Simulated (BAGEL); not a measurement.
# C3H5 (SMILES C=[C]C): ROHF/6-31G(d) (density fitting with qzvpp-jkfit, spherical functions)

What is the energy change on altering one bond length of C3H5 at ROHF/6-31G* (density fitting with qzvpp-jkfit, spherical functions)? 

The calculation is run with BAGEL 1.2.2.

1 further run of the same task is left out (set aside as unsound or not needed). Runs told in other sessions of the task aren't counted.

**1. The system as given**

C3H5: 8 atoms, total charge 0, spin state doublet. As SMILES, `C=[C]C`. The shape is that of a PBE0-D4/def2-TZVP optimisation.

Bond lengths: C1–C2 1.305 Å, C2–C3 1.459 Å, C1–H4 1.086 Å, C1–H5 1.094 Å, C3–H6 1.100 Å, C3–H7 1.093 Å, C3–H8 1.094 Å. Angles: C1–C2–C3 140.5°, C2–C1–H4 122.4°, C2–C1–H5 121.3°, C2–C3–H6 111.0°, C2–C3–H7 111.2°, C2–C3–H8 111.2°, H4–C1–H5 116.4°, H6–C3–H7 108.0°, H6–C3–H8 107.9°, H7–C3–H8 107.4°.

**2. The energy at ROHF/6-31G(d) (density fitting with qzvpp-jkfit, spherical functions)**

Contents of job.json:

```json
{ "bagel" : [

{
  "title" : "molecule",
  "basis" : "6-31gs.json",
  "df_basis" : "qzvpp-jkfit",
  "angstrom" : "true",
  "geometry" : [
    { "atom" : "C", "xyz" : [   -0.944900,    0.679700,   -0.871400 ] },
    { "atom" : "C", "xyz" : [   -0.231700,   -0.311600,   -0.412400 ] },
    { "atom" : "C", "xyz" : [    0.746600,   -0.607400,    0.629200 ] },
    { "atom" : "H", "xyz" : [   -1.620800,    0.568300,   -1.714200 ] },
    { "atom" : "H", "xyz" : [   -0.890800,    1.674900,   -0.420600 ] },
    { "atom" : "H", "xyz" : [    0.963600,    0.287000,    1.231000 ] },
    { "atom" : "H", "xyz" : [    1.687700,   -0.960800,    0.199000 ] },
    { "atom" : "H", "xyz" : [    0.382300,   -1.387300,    1.303800 ] }
  ]
},
{
  "title" : "rohf",
  "nopen" : 1
},
{
  "title" : "print",
  "file" : "orbitals.molden",
  "orbitals" : "true"
}

]}
```

The basis set 6-31G* is read from a file made from the Basis Set Exchange's data (not shown).

Run with:

```sh
$ BAGEL_NUM_THREADS=1 BAGEL job.json > job.out
```

The program printed:

```text
* using 1 threads per process

  ===============================================================
  ===============================================================

  *** Geometry ***

  { "atom" : "C", "xyz" : [     -1.785602,      1.284447,     -1.646707 ] },
  { "atom" : "C", "xyz" : [     -0.437850,     -0.588839,     -0.779323 ] },
  { "atom" : "C", "xyz" : [      1.410870,     -1.147820,      1.189016 ] },
  { "atom" : "H", "xyz" : [     -3.062868,      1.073931,     -3.239369 ] },
  { "atom" : "H", "xyz" : [     -1.683368,      3.165102,     -0.794819 ] },
  { "atom" : "H", "xyz" : [      1.820940,      0.542351,      2.326253 ] },
  { "atom" : "H", "xyz" : [      3.189291,     -1.815649,      0.376055 ] },
  { "atom" : "H", "xyz" : [      0.722442,     -2.621617,      2.463825 ] },

  Number of auxiliary basis functions:      315

  Since a DF basis is specified, we compute 2- and 3-index integrals:
    o Being stored without compression. Storage requirement is 0.007 GB

  Number of basis functions:       52
  Number of electrons      :       23

    * METHOD: MOLECULE                             0.08

  *** Open-shell HF ***

  === Nuclear Repulsion ===
    64.0732578669

      * DIIS with orbital gradients will be used.

  === ROHF iteration (6-31gs.json) ===
      0       -116.33062607          0.03618337           0.02
      1       -116.41110080          0.01181888           0.02
      2       -116.42197579          0.00448638           0.02
      3       -116.42392635          0.00182921           0.02
      4       -116.42442863          0.00044259           0.02
      5       -116.42457621          0.00022102           0.02
      6       -116.42460053          0.00004685           0.02
      7       -116.42461127          0.00001696           0.02
      8       -116.42461261          0.00000282           0.02
      9       -116.42461314          0.00000113           0.02
     10       -116.42461319          0.00000056           0.02
     11       -116.42461319          0.00000017           0.02
     12       -116.42461321          0.00000008           0.02
     13       -116.42461322          0.00000003           0.02
     14       -116.42461322          0.00000001           0.02
     15       -116.42461322          0.00000001           0.02
    * SCF iteration converged.

    * S^2 (ROHF) is 0.7500

    * Permanent dipole moment:
           (   -0.189709,    -0.038940,    -0.239381) a.u.

    * METHOD: ROHF                                 0.42

    * METHOD: PRINT                                0.01

  ===============================================================
```

Wall time 0.65 s (1 thread of Arm Neoverse V1, shared host).

**3. The distorted shape at the same level**

Contents of input.json:

```json
{ "bagel": [

{
  "title": "molecule",
  "basis": "6-31gs.json",
  "df_basis": "qzvpp-jkfit",
  "angstrom": true,
  "geometry": [
    { "atom": "C", "xyz": [   -1.205299,   -0.393577,   -1.593558 ] },
    { "atom": "C", "xyz": [   -0.492099,   -1.384877,   -1.134558 ] },
    { "atom": "C", "xyz": [    0.486201,   -1.680677,   -0.092958 ] },
    { "atom": "H", "xyz": [   -1.881199,   -0.504977,   -2.436358 ] },
    { "atom": "H", "xyz": [   -1.151199,    0.601623,   -1.142758 ] },
    { "atom": "H", "xyz": [    0.963600,    0.287000,    1.231000 ] },
    { "atom": "H", "xyz": [    1.427301,   -2.034077,   -0.523158 ] },
    { "atom": "H", "xyz": [    0.121901,   -2.460577,    0.581642 ] }
  ]
},
{
  "title": "rohf",
  "nopen": 1
},
{
  "title": "print",
  "file": "orbitals.molden",
  "orbitals": true
}

]}
```

The basis set 6-31G* is read from a file made from the Basis Set Exchange's data (not shown).

Run with:

```sh
$ BAGEL_NUM_THREADS=1 BAGEL input.json > input.out
```

The program printed:

```text
* using 1 threads per process

  ===============================================================
  ===============================================================

  *** Geometry ***

  { "atom" : "C", "xyz" : [     -2.277685,     -0.743753,     -3.011388 ] },
  { "atom" : "C", "xyz" : [     -0.929932,     -2.617038,     -2.144004 ] },
  { "atom" : "C", "xyz" : [      0.918787,     -3.176019,     -0.175665 ] },
  { "atom" : "H", "xyz" : [     -3.554951,     -0.954268,     -4.604049 ] },
  { "atom" : "H", "xyz" : [     -2.175451,      1.136903,     -2.159500 ] },
  { "atom" : "H", "xyz" : [      1.820940,      0.542351,      2.326253 ] },
  { "atom" : "H", "xyz" : [      2.697208,     -3.843848,     -0.988625 ] },
  { "atom" : "H", "xyz" : [      0.230360,     -4.649817,      1.099144 ] },

  Number of auxiliary basis functions:      315

  Since a DF basis is specified, we compute 2- and 3-index integrals:
    o Being stored without compression. Storage requirement is 0.007 GB

  Number of basis functions:       52
  Number of electrons      :       23

    * METHOD: MOLECULE                             0.08

  *** Open-shell HF ***

  === Nuclear Repulsion ===
    61.4668988069

      * DIIS with orbital gradients will be used.

  === ROHF iteration (6-31gs.json) ===
      0       -116.18225125          0.03380060           0.02
      1       -116.26668935          0.01264849           0.02
      2       -116.28504090          0.00552233           0.02
      3       -116.29089894          0.00267443           0.02
      4       -116.29324064          0.00104392           0.02
      5       -116.29369192          0.00039080           0.02
      6       -116.29375929          0.00008148           0.02
      7       -116.29377010          0.00003603           0.02
      8       -116.29377451          0.00001776           0.02
      9       -116.29377425          0.00000408           0.02
     10       -116.29377429          0.00000104           0.02
     11       -116.29377422          0.00000023           0.02
     12       -116.29377422          0.00000008           0.02
     13       -116.29377422          0.00000004           0.02
     14       -116.29377423          0.00000001           0.02
     15       -116.29377423          0.00000001           0.02
    * SCF iteration converged.

    * S^2 (ROHF) is 0.7500

    * Permanent dipole moment:
           (    0.045609,     0.047556,     0.071879) a.u.

    * METHOD: ROHF                                 0.43

    * METHOD: PRINT                                0.01

  ===============================================================
```

Run time: 0.64 s. Hardware: 1 thread of Arm Neoverse V1, shared host.

**4. Summary of results**

At ROHF/6-31G* (density fitting with qzvpp-jkfit, spherical functions):

| quantity | value |
| --- | --- |
| first shape: total energy | -116.42461 Eh |
| first shape: dipole moment | 0.78 D |
| first shape: ⟨S²⟩ | 0.750 |
| distorted shape: total energy | -116.29377 Eh |
| distorted shape: dipole moment | 0.25 D |
| distorted shape: ⟨S²⟩ | 0.750 |
| energy change with the C3–H6 bond stretched from 1.100 to 2.419 Å | 3.560 eV |

With the C3–H6 bond stretched from 1.100 to 2.419 Å the energy rises by 3.56 eV (344 kJ/mol). The first shape isn't relaxed at this level, so the change isn't measured from a minimum.
